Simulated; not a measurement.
# Molecular dynamics of BH6NS

The input (input.yaml):

```yaml
crystal:
  periodic: [false, false, false]
  atoms:
    - { symbol: B, position_ang: [0.089461, 0.290801, 0.113295] }
    - { symbol: H, position_ang: [0.02644, -0.487391, 1.170114] }
    - { symbol: "N", position_ang: [1.437436, 0.207486, -0.44669] }
    - { symbol: H, position_ang: [1.762726, -0.738382, -0.623378] }
    - { symbol: H, position_ang: [1.556502, 0.749424, -1.298382] }
    - { symbol: H, position_ang: [-0.98707, 0.114669, -0.424645] }
    - { symbol: S, position_ang: [-0.205385, 2.109298, 1.041371] }
    - { symbol: H, position_ang: [1.08972, 2.272737, 1.396454] }
    - { symbol: H, position_ang: [-0.065229, 0.546559, 1.494963] }
basis:
  gaussian: { orbitals: def2-SVP }
hamiltonian:
  xc: pbe0
md:
  timestep: 0.5
  n_steps: 200
  ensemble: nve
  temperature: 300.0
  initial_velocities: maxwell_boltzmann
  seed: 9895
```

Launched with:

```bash
$ dft run input.yaml --threads 1 --pin off --max-ram 2048MiB --backend cpu --events-out ev --progress --plain --runs-dir out
```

It starts at the highest image of a converged band. Of that band: Neighbouring images differ by up to 1.4 eV, so the band resolves the path poorly. A vibrational analysis at the climbing image gives one clearly imaginary mode, 776i cm⁻¹: a first-order saddle point.

Output, in part (one step line in 3, the closing report, with atoms numbered from 0):

```
md step     0: t =     0.00 fs  T =   300.0 K  F+E_penalty+E_count = -13087.25129221 eV  E_kin = 0.271446 eV  conserved = -13086.97984621 eV  (26 SCF iters)
md step     3: t =     1.50 fs  T =   243.8 K  F+E_penalty+E_count = -13087.19973003 eV  E_kin = 0.220585 eV  conserved = -13086.97914477 eV  (31 SCF iters)
md step     6: t =     3.00 fs  T =   157.7 K  F+E_penalty+E_count = -13087.12112663 eV  E_kin = 0.142647 eV  conserved = -13086.97847933 eV  (31 SCF iters)
md step     9: t =     4.50 fs  T =   136.3 K  F+E_penalty+E_count = -13087.10192488 eV  E_kin = 0.123342 eV  conserved = -13086.97858292 eV  (24 SCF iters)
md step    12: t =     6.00 fs  T =   168.9 K  F+E_penalty+E_count = -13087.13187509 eV  E_kin = 0.152792 eV  conserved = -13086.97908324 eV  (30 SCF iters)
md step    15: t =     7.50 fs  T =   184.4 K  F+E_penalty+E_count = -13087.14627015 eV  E_kin = 0.166864 eV  conserved = -13086.97940661 eV  (30 SCF iters)
md step    18: t =     9.00 fs  T =   148.3 K  F+E_penalty+E_count = -13087.11303759 eV  E_kin = 0.134157 eV  conserved = -13086.97888035 eV  (29 SCF iters)
md step    21: t =    10.50 fs  T =   136.4 K  F+E_penalty+E_count = -13087.10188526 eV  E_kin = 0.123410 eV  conserved = -13086.97847476 eV  (30 SCF iters)
md step    24: t =    12.00 fs  T =   194.8 K  F+E_penalty+E_count = -13087.15558845 eV  E_kin = 0.176265 eV  conserved = -13086.97932335 eV  (29 SCF iters)
md step    27: t =    13.50 fs  T =   219.3 K  F+E_penalty+E_count = -13087.17793613 eV  E_kin = 0.198402 eV  conserved = -13086.97953402 eV  (30 SCF iters)
md step    30: t =    15.00 fs  T =   170.6 K  F+E_penalty+E_count = -13087.13328492 eV  E_kin = 0.154391 eV  conserved = -13086.97889347 eV  (30 SCF iters)
md step    33: t =    16.50 fs  T =   130.3 K  F+E_penalty+E_count = -13087.09631238 eV  E_kin = 0.117855 eV  conserved = -13086.97845746 eV  (23 SCF iters)
md step    36: t =    18.00 fs  T =   157.1 K  F+E_penalty+E_count = -13087.12094543 eV  E_kin = 0.142120 eV  conserved = -13086.97882493 eV  (27 SCF iters)
md step    39: t =    19.50 fs  T =   203.4 K  F+E_penalty+E_count = -13087.16339924 eV  E_kin = 0.184042 eV  conserved = -13086.97935733 eV  (30 SCF iters)
md step    42: t =    21.00 fs  T =   199.6 K  F+E_penalty+E_count = -13087.15986424 eV  E_kin = 0.180620 eV  conserved = -13086.97924389 eV  (30 SCF iters)
md step    45: t =    22.50 fs  T =   171.9 K  F+E_penalty+E_count = -13087.13404201 eV  E_kin = 0.155579 eV  conserved = -13086.97846287 eV  (30 SCF iters)
md step    48: t =    24.00 fs  T =   221.6 K  F+E_penalty+E_count = -13087.17915545 eV  E_kin = 0.200547 eV  conserved = -13086.97860871 eV  (30 SCF iters)
md step    51: t =    25.50 fs  T =   330.6 K  F+E_penalty+E_count = -13087.27850346 eV  E_kin = 0.299142 eV  conserved = -13086.97936108 eV  (29 SCF iters)
md step    54: t =    27.00 fs  T =   399.3 K  F+E_penalty+E_count = -13087.34065512 eV  E_kin = 0.361314 eV  conserved = -13086.97934117 eV  (29 SCF iters)
md step    57: t =    28.50 fs  T =   420.0 K  F+E_penalty+E_count = -13087.35909050 eV  E_kin = 0.380054 eV  conserved = -13086.97903695 eV  (28 SCF iters)
md step    60: t =    30.00 fs  T =   445.1 K  F+E_penalty+E_count = -13087.38140897 eV  E_kin = 0.402763 eV  conserved = -13086.97864554 eV  (29 SCF iters)
md step    63: t =    31.50 fs  T =   536.7 K  F+E_penalty+E_count = -13087.46433549 eV  E_kin = 0.485631 eV  conserved = -13086.97870496 eV  (29 SCF iters)
md step    66: t =    33.00 fs  T =   678.4 K  F+E_penalty+E_count = -13087.59345259 eV  E_kin = 0.613799 eV  conserved = -13086.97965400 eV  (29 SCF iters)
md step    69: t =    34.50 fs  T =   752.6 K  F+E_penalty+E_count = -13087.66060693 eV  E_kin = 0.680987 eV  conserved = -13086.97961986 eV  (29 SCF iters)
md step    72: t =    36.00 fs  T =   768.7 K  F+E_penalty+E_count = -13087.67411801 eV  E_kin = 0.695514 eV  conserved = -13086.97860364 eV  (29 SCF iters)
md step    75: t =    37.50 fs  T =   850.2 K  F+E_penalty+E_count = -13087.74818042 eV  E_kin = 0.769291 eV  conserved = -13086.97888943 eV  (29 SCF iters)
md step    78: t =    39.00 fs  T =   974.6 K  F+E_penalty+E_count = -13087.86127314 eV  E_kin = 0.881860 eV  conserved = -13086.97941331 eV  (29 SCF iters)
md step    81: t =    40.50 fs  T =  1068.1 K  F+E_penalty+E_count = -13087.94586668 eV  E_kin = 0.966466 eV  conserved = -13086.97940091 eV  (29 SCF iters)
md step    84: t =    42.00 fs  T =  1122.0 K  F+E_penalty+E_count = -13087.99430655 eV  E_kin = 1.015202 eV  conserved = -13086.97910486 eV  (29 SCF iters)
md step    87: t =    43.50 fs  T =  1176.0 K  F+E_penalty+E_count = -13088.04266923 eV  E_kin = 1.064036 eV  conserved = -13086.97863314 eV  (28 SCF iters)
md step    90: t =    45.00 fs  T =  1273.3 K  F+E_penalty+E_count = -13088.13138371 eV  E_kin = 1.152075 eV  conserved = -13086.97930855 eV  (28 SCF iters)
md step    93: t =    46.50 fs  T =  1327.7 K  F+E_penalty+E_count = -13088.18131229 eV  E_kin = 1.201308 eV  conserved = -13086.98000389 eV  (27 SCF iters)
md step    96: t =    48.00 fs  T =  1270.5 K  F+E_penalty+E_count = -13088.12861920 eV  E_kin = 1.149570 eV  conserved = -13086.97904930 eV  (28 SCF iters)
md step    99: t =    49.50 fs  T =  1234.9 K  F+E_penalty+E_count = -13088.09575506 eV  E_kin = 1.117323 eV  conserved = -13086.97843164 eV  (28 SCF iters)
md step   102: t =    51.00 fs  T =  1302.4 K  F+E_penalty+E_count = -13088.15784447 eV  E_kin = 1.178471 eV  conserved = -13086.97937393 eV  (28 SCF iters)
md step   105: t =    52.50 fs  T =  1356.7 K  F+E_penalty+E_count = -13088.20718499 eV  E_kin = 1.227534 eV  conserved = -13086.97965091 eV  (27 SCF iters)
md step   108: t =    54.00 fs  T =  1339.7 K  F+E_penalty+E_count = -13088.19135986 eV  E_kin = 1.212161 eV  conserved = -13086.97919876 eV  (27 SCF iters)
md step   111: t =    55.50 fs  T =  1304.1 K  F+E_penalty+E_count = -13088.15865085 eV  E_kin = 1.179977 eV  conserved = -13086.97867406 eV  (25 SCF iters)
md step   114: t =    57.00 fs  T =  1317.0 K  F+E_penalty+E_count = -13088.17045604 eV  E_kin = 1.191680 eV  conserved = -13086.97877648 eV  (27 SCF iters)
md step   117: t =    58.50 fs  T =  1361.1 K  F+E_penalty+E_count = -13088.21112647 eV  E_kin = 1.231512 eV  conserved = -13086.97961410 eV  (28 SCF iters)
md step   120: t =    60.00 fs  T =  1337.5 K  F+E_penalty+E_count = -13088.18987110 eV  E_kin = 1.210200 eV  conserved = -13086.97967124 eV  (28 SCF iters)
md step   123: t =    61.50 fs  T =  1255.6 K  F+E_penalty+E_count = -13088.11467480 eV  E_kin = 1.136054 eV  conserved = -13086.97862088 eV  (29 SCF iters)
md step   126: t =    63.00 fs  T =  1248.9 K  F+E_penalty+E_count = -13088.10879112 eV  E_kin = 1.130055 eV  conserved = -13086.97873646 eV  (29 SCF iters)
md step   129: t =    64.50 fs  T =  1308.2 K  F+E_penalty+E_count = -13088.16318479 eV  E_kin = 1.183653 eV  conserved = -13086.97953142 eV  (26 SCF iters)
md step   132: t =    66.00 fs  T =  1325.4 K  F+E_penalty+E_count = -13088.17867554 eV  E_kin = 1.199272 eV  conserved = -13086.97940333 eV  (29 SCF iters)
md step   135: t =    67.50 fs  T =  1303.9 K  F+E_penalty+E_count = -13088.15852557 eV  E_kin = 1.179776 eV  conserved = -13086.97875003 eV  (29 SCF iters)
md step   138: t =    69.00 fs  T =  1325.6 K  F+E_penalty+E_count = -13088.17794425 eV  E_kin = 1.199429 eV  conserved = -13086.97851477 eV  (28 SCF iters)
md step   141: t =    70.50 fs  T =  1412.8 K  F+E_penalty+E_count = -13088.25762916 eV  E_kin = 1.278331 eV  conserved = -13086.97929794 eV  (27 SCF iters)
md step   144: t =    72.00 fs  T =  1466.3 K  F+E_penalty+E_count = -13088.30658513 eV  E_kin = 1.326726 eV  conserved = -13086.97985867 eV  (28 SCF iters)
md step   147: t =    73.50 fs  T =  1423.8 K  F+E_penalty+E_count = -13088.26751811 eV  E_kin = 1.288307 eV  conserved = -13086.97921090 eV  (28 SCF iters)
md step   150: t =    75.00 fs  T =  1382.0 K  F+E_penalty+E_count = -13088.22901891 eV  E_kin = 1.250480 eV  conserved = -13086.97853914 eV  (28 SCF iters)
md step   153: t =    76.50 fs  T =  1429.6 K  F+E_penalty+E_count = -13088.27273103 eV  E_kin = 1.293541 eV  conserved = -13086.97918975 eV  (28 SCF iters)
md step   156: t =    78.00 fs  T =  1487.5 K  F+E_penalty+E_count = -13088.32557932 eV  E_kin = 1.345949 eV  conserved = -13086.97962997 eV  (28 SCF iters)
md step   159: t =    79.50 fs  T =  1481.2 K  F+E_penalty+E_count = -13088.31952577 eV  E_kin = 1.340209 eV  conserved = -13086.97931688 eV  (27 SCF iters)
md step   162: t =    81.00 fs  T =  1443.1 K  F+E_penalty+E_count = -13088.28446699 eV  E_kin = 1.305746 eV  conserved = -13086.97872051 eV  (28 SCF iters)
md step   165: t =    82.50 fs  T =  1441.0 K  F+E_penalty+E_count = -13088.28290187 eV  E_kin = 1.303836 eV  conserved = -13086.97906588 eV  (28 SCF iters)
md step   168: t =    84.00 fs  T =  1433.4 K  F+E_penalty+E_count = -13088.27671433 eV  E_kin = 1.296975 eV  conserved = -13086.97973961 eV  (28 SCF iters)
md step   171: t =    85.50 fs  T =  1345.7 K  F+E_penalty+E_count = -13088.19696627 eV  E_kin = 1.217623 eV  conserved = -13086.97934350 eV  (28 SCF iters)
md step   174: t =    87.00 fs  T =  1241.9 K  F+E_penalty+E_count = -13088.10213732 eV  E_kin = 1.123653 eV  conserved = -13086.97848447 eV  (28 SCF iters)
md step   177: t =    88.50 fs  T =  1235.8 K  F+E_penalty+E_count = -13088.09697836 eV  E_kin = 1.118197 eV  conserved = -13086.97878161 eV  (28 SCF iters)
md step   180: t =    90.00 fs  T =  1296.1 K  F+E_penalty+E_count = -13088.15208860 eV  E_kin = 1.172712 eV  conserved = -13086.97937610 eV  (28 SCF iters)
md step   183: t =    91.50 fs  T =  1333.0 K  F+E_penalty+E_count = -13088.18557434 eV  E_kin = 1.206090 eV  conserved = -13086.97948475 eV  (24 SCF iters)
md step   186: t =    93.00 fs  T =  1322.9 K  F+E_penalty+E_count = -13088.17599212 eV  E_kin = 1.197001 eV  conserved = -13086.97899089 eV  (27 SCF iters)
md step   189: t =    94.50 fs  T =  1327.0 K  F+E_penalty+E_count = -13088.17933107 eV  E_kin = 1.200681 eV  conserved = -13086.97865009 eV  (27 SCF iters)
md step   192: t =    96.00 fs  T =  1381.1 K  F+E_penalty+E_count = -13088.22904997 eV  E_kin = 1.249671 eV  conserved = -13086.97937867 eV  (27 SCF iters)
md step   195: t =    97.50 fs  T =  1398.5 K  F+E_penalty+E_count = -13088.24506879 eV  E_kin = 1.265384 eV  conserved = -13086.97968502 eV  (27 SCF iters)
md step   198: t =    99.00 fs  T =  1350.4 K  F+E_penalty+E_count = -13088.20061358 eV  E_kin = 1.221824 eV  conserved = -13086.97878961 eV  (28 SCF iters)
md step   200: t =   100.00 fs  T =  1341.2 K  F+E_penalty+E_count = -13088.19197812 eV  E_kin = 1.213564 eV  conserved = -13086.97841365 eV  (25 SCF iters)
Total energy: -13088.19200554 eV, -480.9821847086 hartree
Atom 0 at     0.403901    -1.073284    -0.905890 Å, force     0.167398    -0.310372     0.760558 eV/Å
Atom 1 at     0.076820    -1.949600    -0.118583 Å, force     0.421716     0.324965    -0.013975 eV/Å
Atom 2 at     1.474881    -0.212289    -0.752731 Å, force     0.911032    -0.159937     0.261454 eV/Å
Atom 3 at     2.225000    -0.375274    -0.105581 Å, force     0.066487    -0.132828     0.768299 eV/Å
Atom 4 at     1.829031     0.430798    -1.443215 Å, force    -0.458586     0.133034    -0.474299 eV/Å
Atom 5 at    -0.205530    -0.925127    -1.870387 Å, force    -1.086108     0.177627    -1.291928 eV/Å
Atom 6 at    -0.347425     2.724169     1.631367 Å, force     0.162660     0.933358    -1.293239 eV/Å
Atom 7 at     0.835578     2.464102     0.968881 Å, force    -0.725144     0.173517     0.288365 eV/Å
Atom 8 at    -0.752601     3.718239     0.701484 Å, force     0.540545    -1.139365     0.994766 eV/Å
Dipole moment:     0.512296     0.299836    -0.229247 e Å
```

The run went to its last step. The conserved energy stayed within 0.17 meV per atom of its start (net change 0.16 meV per atom), so the integration is sound. The kinetic energy rose, since the run started high on the potential surface and went downhill. It ends in pieces (BH4N + H2S), so much of that is their flight and rotation, not heat. A run of 0.1 ps of so small a system gives no equilibrium averages. The orbitals stay closed-shell, which can raise the energy where a bond breaks towards radicals; this wasn't checked here.

Between its relaxed ends the band would form B1–S7, H2–H9 and break B1–H2, S7–H9. These pairs go: B1–S7 2.06 → 4.63 Å, H2–H9 1.09 → 5.79 Å, B1–H2 1.31 → 1.22 Å, S7–H9 1.63 → 1.42 Å. In the last frame they stand as before the step (other bonds may differ from the relaxed reactants and products). Also parted: B1–H9 1.41 → 5.18 Å. It ends as BH4N + H2S. Pairs count as bonded within 1.25 times the sum of covalent radii (0.12 Å more for H–H).

Last frame:

```xyz
9
Properties=species:S:1:pos:R:3
B 0.404 -1.073 -0.906
H 0.077 -1.950 -0.119
N 1.475 -0.212 -0.753
H 2.225 -0.375 -0.106
H 1.829 0.431 -1.443
H -0.205 -0.925 -1.870
S -0.347 2.724 1.631
H 0.836 2.464 0.969
H -0.753 3.718 0.702
```

Time of the run: 7.9 min on 1 thread of Arm Neoverse V1 (shared host), peak memory 0.16 GiB.
